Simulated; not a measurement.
Spin states of [BeH]+ ([BeH+]). Each multiplicity (1, 3) was relaxed separately from this start (or a copy with other small noise):

```xyz
2

Be     0.4817     0.1073    -0.4800
H     -0.4817    -0.1073     0.4800
```

Charge 1. Energies are electronic, without zero-point terms. Only these multiplicities were tried. The multiplicity alone is fixed; the spatial state is the one that the search reached.

Results with PBE/def2-TZVP (unrestricted):

```csv
state,ΔE (kcal/mol),<S²>,point group,bonding,Hessian
singlet,0.0,0.00,C∞v,same bonds,minimum
triplet,64.0,2.00,C∞v,"complex of Be + H (closest contact Be···H 2.5 Å, total charge +1)",minimum
```

- singlet: Bonds (Å): Be1–H2 1.338.
- triplet: Shortest distance (Å): Be1···H2 2.48.

triplet: Which piece holds the charge and spin is not read from the run.
